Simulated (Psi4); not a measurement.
# NaCl (SMILES [Na][Cl]): a first try and a second

Aim: a single-point energy of NaCl at REMP2/pcSseg-2 (density fitting, density fitting for correlation).

The calculation is run with Psi4 1.11.

## 1. The system as given

The species is NaCl (2 atoms), meant as a singlet with charge 0. As SMILES, `[Na][Cl]`. The coordinates come from a PBE0-D4/def2-TZVP relaxation.

Bond lengths: Na1–Cl2 2.358 Å.

## 2. The input as first written

Contents of clna.in:

```
memory 1600 MB

molecule {
  0 1
  Na    -1.87007297     0.57466571    -0.97698841
  Cl     1.92581989    -0.68823825     0.98454731
  units bohr
}

set globals {
  freeze_core true
  cc_type     df
  scf_type    incore
}

result, w = energy("remp2/pcSseg-2", return_wfn=True)
```

The run is started by

```
psi4 -n 1 clna.in clna.out
```

clna.out:

```text
Psi4 1.11 release

RuntimeError:
Fatal Error: INCORE is not a valid choice

Printing out the relevant lines from the Psithon --> Python processed input file:
      units bohr
    """)
    core.IO.set_default_namespace("")
    core.set_global_option("FREEZE_CORE", "true")
    core.set_global_option("CC_TYPE", "df")
--> core.set_global_option("SCF_TYPE", "incore")
    result, w = energy("remp2/pcSseg-2", return_wfn=True)

!----------------------------------------------------------------------------------!
!                                                                                  !
! Fatal Error: INCORE is not a valid choice                                        !
!                                                                                  !
!----------------------------------------------------------------------------------!

    Psi4 run time: 0:00:00.06
```

Wall time 0.95 s (1 thread of Intel Xeon Platinum 8488C (Sapphire Rapids), shared host); peak memory 0.14 GiB.

## 3. Reading the log

The input was rejected.

The log says `Fatal Error: INCORE is not a valid choice`. What is wrong: an option has a value that the program doesn't accept. 

## 4. The mended input

Contents of input.dat:

```
memory 1.6 GB

molecule mol {
  0 1
  Na    -1.87007297     0.57466571    -0.97698841
  Cl     1.92581989    -0.68823825     0.98454731
  units bohr
}

set freeze_core true
set cc_type df

energy("remp2/pcSseg-2")
```

The run is started by

```
psi4 -i input.dat -o output.dat -n 1
```

output.dat:

```text
[...]
  Running in c2v symmetry.
[...]
  Nuclear repulsion =   41.970734349592057
[...]
  Multiplicity = 1
[...]
  Nalpha       = 14
  Nbeta        = 14
[...]
    Number of basis functions: 71
[...]
   @DF-RHF iter   1:  -621.39969921944157   -4.42059e-01   7.78755e-03 DIIS/ADIIS
[...]
   @DF-RHF iter  11:  -621.44760261241311    1.13687e-13   1.29999e-09 DIIS
[...]
    Orbital Energies [Eh]
    ---------------------
    Doubly Occupied:
       1A1  -104.706302     2A1   -40.503237     3A1   -10.426725
       4A1    -7.895181     1B2    -7.894953     1B1    -7.894953
       5A1    -2.824261     6A1    -1.548282     2B1    -1.548186
       2B2    -1.548186     7A1    -0.941364     8A1    -0.369386
       3B2    -0.353020     3B1    -0.353020
[...]
  @DF-RHF Final Energy:  -621.44760261241311
   => Energetics <=
    Nuclear Repulsion Energy =             41.9707343495920568
    One-Electron Energy =                -949.2225639268913255
    Two-Electron Energy =                 285.8042269648860838
    Total Energy =                       -621.4476026124132204
[...]
 Multipole Moments:
 ------------------------------------------------------------------------------------
     Multipole            Electronic (a.u.)      Nuclear  (a.u.)        Total (a.u.)
 ------------------------------------------------------------------------------------
 L = 1.  Multiply by 2.5417464519 to convert [e a0] to [Debye]
 Dipole X            :          0.0000000            0.0000000            0.0000000
 Dipole Y            :          0.0000000           -0.0000000           -0.0000000
 Dipole Z            :         -4.1919415            0.4742098           -3.7177317
 Magnitude           :                                                    3.7177317
[...]
	DF-MP2 Total Energy (a.u.)         :  -621.63590492496053
[...]
```

Run time: 2.3 s. Hardware: 1 thread of Intel Xeon Platinum 8488C (Sapphire Rapids), shared host; peak memory 0.24 GiB.

## 5. What came out

Level: REMP2/pcSseg-2 (density fitting, density fitting for correlation).

| quantity | value |
| --- | --- |
| total energy | -621.65422 Eh |
| HOMO energy (Hartree–Fock orbitals) | -9.61 eV |
| LUMO energy (Hartree–Fock orbitals) | -0.43 eV |
| HOMO–LUMO gap (Hartree–Fock orbitals) | 9.17 eV |
| correlation energy (10 core orbitals frozen) | -206.6 mEh |
